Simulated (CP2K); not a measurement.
# C2H3Cl2F (1,1-dichloro-1-fluoroethane) at PM6

What is the vertical ionisation energy of C2H3Cl2F (1,1-dichloro-1-fluoroethane) at PM6? 

The calculation is run with CP2K 2026.2.

9 further runs of the same task are left out: 7 that didn't finish, 2 set aside as unsound or not needed.

**1. The molecule**

C2H3Cl2F: 8 atoms, total charge 0, spin state singlet. SMILES: `CC(F)(Cl)Cl`. The shape is that of a PBE0-D4/def2-TZVP optimisation.

Bond lengths: C1–C2 1.501 Å, C2–F3 1.349 Å, C2–Cl4 1.777 Å, C2–Cl5 1.776 Å, C1–H6 1.091 Å, C1–H7 1.091 Å, C1–H8 1.087 Å. Some angles: C1–C2–F3 110.1°, C1–C2–Cl4 111.1°, C1–C2–Cl5 111.1°, F3–C2–Cl4 107.6°, F3–C2–Cl5 107.6°, Cl4–C2–Cl5 109.3°, C2–C1–H6 108.9°, C2–C1–H7 108.9°, C2–C1–H8 110.2°, H6–C1–H7 109.7°.

**2. The energy at PM6**

molecule.pdb

```
HETATM    1 C    MOL A   1      -0.134  -0.506   0.646  1.00  0.00           C
HETATM    2 C    MOL A   1       0.199   0.391  -0.511  1.00  0.00           C
HETATM    3 F    MOL A   1       1.524   0.643  -0.537  1.00  0.00           F
HETATM    4 Cl   MOL A   1      -0.232  -0.373  -2.056  1.00  0.00          CL
HETATM    5 Cl   MOL A   1      -0.641   1.950  -0.373  1.00  0.00          CL
HETATM    6 H    MOL A   1       0.163  -0.012   1.572  1.00  0.00           H
HETATM    7 H    MOL A   1       0.415  -1.442   0.536  1.00  0.00           H
HETATM    8 H    MOL A   1      -1.202  -0.709   0.668  1.00  0.00           H
END
```

mol.inp

```
&GLOBAL
  PROJECT_NAME mol
  RUN_TYPE ENERGY
  PRINT_LEVEL MEDIUM
&END GLOBAL

&FORCE_EVAL
  METHOD Quickstep
  &DFT
    &QS
      METHOD PM6
      EPS_DEFAULT 1.0E-10
      &SE
        &COULOMB
          CUTOFF [angstrom] 50
          RC_RANGE [angstrom] 0
        &END COULOMB
        &EXCHANGE
          CUTOFF [angstrom] 50
          RC_RANGE [angstrom] 0
        &END EXCHANGE
      &END SE
    &END QS
    &POISSON
      PERIODIC NONE
      POISSON_SOLVER ANALYTIC
    &END POISSON
    &SCF
      SCF_GUESS ATOMIC
      EPS_SCF 1.0E-06
      MAX_SCF 80
      ADDED_MOS 4
      &DIAGONALIZATION
        ALGORITHM STANDARD
      &END DIAGONALIZATION
      &MIXING
        METHOD DIRECT_P_MIXING
        ALPHA 0.4
      &END MIXING
    &END SCF
    &PRINT
      &MOMENTS
        PERIODIC F
        REFERENCE COM
        MAX_MOMENT 1
      &END MOMENTS
      &MO ON
        ENERGIES T
        OCCUPATION_NUMBERS T
        NDIGITS 6
        &EACH
          QS_SCF 0
        &END EACH
        ADD_LAST NUMERIC
      &END MO
      &HIRSHFELD OFF
      &END HIRSHFELD
    &END PRINT
  &END DFT
  &SUBSYS
    &CELL
      ABC 18.7 19.4 19.6
      PERIODIC NONE
    &END CELL
    &TOPOLOGY
      COORD_FILE_NAME molecule.pdb
      COORD_FILE_FORMAT PDB
      CONN_FILE_FORMAT OFF
      &CENTER_COORDINATES
      &END CENTER_COORDINATES
    &END TOPOLOGY
  &END SUBSYS
&END FORCE_EVAL
```

Command:

```console
$ OMP_NUM_THREADS=1 cp2k.psmp mol.inp > mol.out
```

Standard output (excerpt; [...] marks lines left out):

```text
CP2K| version string:                                       CP2K version 2026.2
[...]
 GLOBAL| Method name                                                        CP2K
[...]
 GLOBAL| Run type                                                         ENERGY
[...]
                             - Atoms:                                          8
[...]
                             - Spherical basis functions:                     33
[...]
 Number of electrons:                                                         32
[...]
     1 P_Mix/Diag. 0.40E+00    0.0     0.79053652       -41.6043466292 -4.16E+01
[...]
    20 DIIS/Diag.  0.16E-06    0.0     0.00000024       -46.5460196466 -1.95E-12
  *** SCF run converged in    20 steps ***
  Core-core repulsion energy [eV]:                           2414.41707987189193
  Core Hamiltonian energy [eV]:                             -2052.56307469913691
  Two-electron integral energy [eV]:                        -3256.87122554162443
  Electronic energy [eV]:                                   -3680.99868746994935
  Total energy [eV]:                                        -1266.58160759805696
  Atomic reference energy [eV]:                              1263.05281994167149
  Heat of formation [kcal/mol]:                               -81.37578298608103
[...]
 SE_DIPOLE| Moment [Debye]          0.39442895       1.33697031      -1.75497150
 SE_DIPOLE| Derivative [a.u.]       0.00000000       0.00000000       0.00000000
 ENERGY| Total FORCE_EVAL ( QS ) energy [hartree]            -46.546019646585798
[...]
```

Wall time 0.24 s (1 thread of Arm Neoverse V2, shared host).

**3. The doublet cation at the same level**

molecule.pdb is that of step 2.

gas.inp

```
&GLOBAL
 PROJECT gas
 RUN_TYPE ENERGY
 PRINT_LEVEL MEDIUM
&END GLOBAL

&FORCE_EVAL
 METHOD Quickstep
 &DFT
  CHARGE 1
  MULTIPLICITY 2
  LSD T
  &QS
   METHOD PM6
   EPS_DEFAULT 1.0E-10
   &SE
    &COULOMB
     CUTOFF [angstrom] 50
     RC_RANGE [angstrom] 0
    &END COULOMB
    &EXCHANGE
     CUTOFF [angstrom] 50
     RC_RANGE [angstrom] 0
    &END EXCHANGE
   &END SE
  &END QS
  &POISSON
   PERIODIC NONE
   POISSON_SOLVER ANALYTIC
  &END POISSON
  &SCF
   SCF_GUESS ATOMIC
   EPS_SCF 1.0E-06
   MAX_SCF 80
   ADDED_MOS 4
   &DIAGONALIZATION
    ALGORITHM STANDARD
   &END DIAGONALIZATION
   &MIXING
    METHOD DIRECT_P_MIXING
    ALPHA 0.4
   &END MIXING
  &END SCF
  &PRINT
   &MOMENTS
    PERIODIC F
    REFERENCE COM
    MAX_MOMENT 1
   &END MOMENTS
   &MO ON
    ENERGIES T
    OCCUPATION_NUMBERS T
    NDIGITS 6
    &EACH
     QS_SCF 0
    &END EACH
    ADD_LAST NUMERIC
   &END MO
   &HIRSHFELD OFF
   &END HIRSHFELD
  &END PRINT
 &END DFT
 &SUBSYS
  &CELL
   ABC 18.7 19.4 19.6
   PERIODIC NONE
  &END CELL
  &TOPOLOGY
   COORD_FILE_NAME molecule.pdb
   COORD_FILE_FORMAT PDB
   CONN_FILE_FORMAT OFF
   &CENTER_COORDINATES
   &END CENTER_COORDINATES
  &END TOPOLOGY
 &END SUBSYS
&END FORCE_EVAL
```

Command:

```console
$ OMP_NUM_THREADS=1 cp2k.psmp gas.inp > gas.out
```

Standard output (excerpt; [...] marks lines left out):

```text
CP2K| version string:                                       CP2K version 2026.2
[...]
 GLOBAL| Method name                                                        CP2K
[...]
 GLOBAL| Run type                                                         ENERGY
[...]
                             - Atoms:                                          8
[...]
                             - Spherical basis functions:                     33
[...]
 Number of electrons:                                                         16
[...]
     1 P_Mix/Diag. 0.40E+00    0.0     0.37855821       -42.1414465272 -4.21E+01
[...]
    66 DIIS/Diag.  0.12E-05    0.0     0.00000071       -46.1370944315 -7.84E-11
  *** SCF run converged in    66 steps ***
  Core-core repulsion energy [eV]:                           2414.41707987189193
  Core Hamiltonian energy [eV]:                             -1995.05618161048574
  Two-electron integral energy [eV]:                        -3349.63016972512241
  Electronic energy [eV]:                                   -3669.87126647304649
  Total energy [eV]:                                        -1255.45418660115479
  Atomic reference energy [eV]:                              1263.05281994167149
  Heat of formation [kcal/mol]:                               175.22866148937999
[...]
 SE_DIPOLE| Moment [Debye]          1.94597766       0.42994859      -0.17046454
 SE_DIPOLE| Derivative [a.u.]       0.00000000       0.00000000       0.00000000
 ENERGY| Total FORCE_EVAL ( QS ) energy [hartree]            -46.137094431478772
[...]
```

Run time: 0.36 s. Hardware: 1 thread of Arm Neoverse V2, shared host.

**4. Outcome**

At PM6:

| quantity | value |
| --- | --- |
| singlet C2H3Cl2F: total energy | -46.54602 Eh |
| singlet C2H3Cl2F: dipole moment | 2.24 D |
| singlet C2H3Cl2F: HOMO energy | -11.32 eV |
| singlet C2H3Cl2F: LUMO energy | -0.50 eV |
| singlet C2H3Cl2F: HOMO–LUMO gap | 10.82 eV |
| singlet C2H3Cl2F: heat of formation | -81.4 kcal/mol |
| doublet cation: total energy | -46.13709 Eh |
| doublet cation: HOMO energy (highest over α and β) | -16.41 eV |
| doublet cation: LUMO energy (lowest over α and β) | -10.92 eV |
| doublet cation: heat of formation | 175.2 kcal/mol |
| vertical ionisation energy (to the doublet cation) | 11.127 eV |

In words: The vertical ionisation energy comes to 11.13 eV (1074 kJ/mol).
